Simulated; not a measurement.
Results of RPBE (PAW) for 1T (CdI2-type) ZrTe2.

Settings: plane-wave cutoff 520 eV, 18×18×8 k mesh (along the axes of the cell as run), Fermi–Dirac smearing 0.05 eV, scalar-relativistic PAW data made under PBE.

Computed at the level's own relaxed cell.

Question: Give the computed equilibrium volume per atom, equilibrium lattice constant a and c axis length.

Answer: 
- equilibrium volume per atom: 42.79 Å³/atom
- equilibrium lattice constant a: 4.038 Å
- c axis length: 9.091 Å

The run finds no gap.

Note: the cell comes from a level without a dispersion term, which matters for the spacing of layers, chains or molecules; the relaxation could not lower the start's symmetry, so the cell can be a saddle point above a distorted one; the cell has widely spaced layers and the level no dispersion term, so their spacing and the moduli can rest on weak binding.

Spin–orbit coupling is not included; it can open a gap where bands touch, and shift volumes and moduli.

The computed numbers hold no vibrational or temperature effects.

The result took roughly 25 core-minutes.

The program is an electronic-structure code.
